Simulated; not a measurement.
A nudged elastic band was laid between two geometries of C4H3NO (9 atoms, charge 0, multiplicity 1).

The calculation used an electronic-structure code, RKS B3LYP-D4/6-31G*.

* movable images: 9
* climbing image: yes
* spring: 2.0 to 10.0 eV/Å², energy-weighted
* optimiser: quadratic models (default)
* start path: through a guess of the saddle point
* force threshold: 0.05 eV/Å
* iteration limit: 60
* end points: relaxed

Image 0:

```xyz
9
Properties=species:S:1:pos:R:3
N 1.297 -2.513 0.021
C 0.693 -1.310 -0.038
C 0.131 -0.230 -0.028
C -0.494 0.980 -0.027
C -1.059 2.055 0.007
O -1.632 3.233 -0.099
H 2.308 -2.503 -0.065
H 0.877 -3.245 -0.542
H -2.032 3.486 0.752
```

Image 10:

```xyz
9
Properties=species:S:1:pos:R:3
N 1.381 -2.453 -0.328
C 0.734 -1.279 -0.199
C 0.163 -0.204 -0.149
C -0.479 0.995 -0.082
C -1.060 2.058 0.011
O -1.653 3.230 -0.036
H 2.241 -2.547 0.203
H 0.804 -3.286 -0.269
H -2.041 3.440 0.832
```

(1) What changes between the two ends?

(2) Give the energies along the band, and the barrier.

(3) What is the geometry of the highest image?

## Answers

(1) No bond is made or broken.

(2) The forces met the threshold. The highest image is number 5 of 0 to 10, 0.035 eV above the first end and 0.030 eV above the last; the last end lies 0.004 eV above the first. Another band between the same ends (9 images) ends at a top of the same energy, where a vibrational analysis finds 1 clearly imaginary mode.

```json
{"image": "0", "path coordinate (Å)": "0.00", "energy (eV)": "0.000"}
{"image": "1", "path coordinate (Å)": "0.15", "energy (eV)": "0.008"}
{"image": "2", "path coordinate (Å)": "0.22", "energy (eV)": "0.019"}
{"image": "3", "path coordinate (Å)": "0.27", "energy (eV)": "0.028"}
{"image": "4", "path coordinate (Å)": "0.31", "energy (eV)": "0.033"}
{"image": "5", "path coordinate (Å)": "0.35", "energy (eV)": "0.035"}
{"image": "6", "path coordinate (Å)": "0.40", "energy (eV)": "0.033"}
{"image": "7", "path coordinate (Å)": "0.44", "energy (eV)": "0.028"}
{"image": "8", "path coordinate (Å)": "0.49", "energy (eV)": "0.020"}
{"image": "9", "path coordinate (Å)": "0.56", "energy (eV)": "0.009"}
{"image": "10", "path coordinate (Å)": "0.69", "energy (eV)": "0.004"}
```

(3) 
```xyz
9
Properties=species:S:1:pos:R:3:forces:R:3
N 1.325 -2.468 -0.147 -0.02 -0.01 -0.01
C 0.705 -1.291 -0.117 0.02 -0.02 0.01
C 0.139 -0.210 -0.089 -0.01 0.03 0.00
C -0.490 0.996 -0.061 0.01 -0.01 -0.01
C -1.057 2.070 -0.005 -0.01 0.01 0.03
O -1.633 3.249 -0.077 0.00 0.00 -0.01
H 2.300 -2.554 0.101 0.00 -0.01 0.00
H 0.835 -3.313 -0.402 0.02 0.01 0.01
H -2.036 3.474 0.780 0.00 0.00 0.00
```

Time of the run: 3.9 min on 2 threads of Intel(R) Xeon(R) 6975P-C (Granite Rapids), on a shared host, peak memory 0.21 GiB.
